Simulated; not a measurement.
Antifluorite Na2Se, treated with Hartree–Fock (PAW).

Numerical settings: plane-wave cutoff 460 eV, 6×6×6 k mesh, Fermi–Dirac smearing 0.01 eV, scalar-relativistic PAW data made under PBE.

The direct gap at Γ against volume; x = 100 ln(V/27.721 Å³). One gap is withheld.

```json
[
 {"V (Å³/atom)": "26.009", "x": "-6.37", "gap (eV)": "?"},
 {"V (Å³/atom)": "26.457", "x": "-4.67", "gap (eV)": "8.726"},
 {"V (Å³/atom)": "27.153", "x": "-2.07", "gap (eV)": "8.608"},
 {"V (Å³/atom)": "27.721", "x": "0.00", "gap (eV)": "8.517"},
 {"V (Å³/atom)": "28.545", "x": "2.93", "gap (eV)": "8.390"},
 {"V (Å³/atom)": "29.242", "x": "5.34", "gap (eV)": "8.287"}
]
```

**Question.** Fit a straight line to the rows shown, give the volume deformation potential and predict the withheld gap.

**Answer.** Means of the 5 rows: x̄ = 0.306, ȳ = 8.5056 eV. Σ(x − x̄)(y − ȳ) = -2.7473 and Σ(x − x̄)² = 62.726, so the slope is -0.0438 eV per unit of x, and dE_g/d ln V = -4.4 eV. At x = -6.37: 8.5056 + (-0.0438) × (-6.37 − (0.306)) = 8.798 eV. The run gives 8.804 eV, 0.006 eV above the line, as the curve bends the same way over all rows.

Spin–orbit coupling is not included.

Note: the volume lies 6 % above that of the published cell.
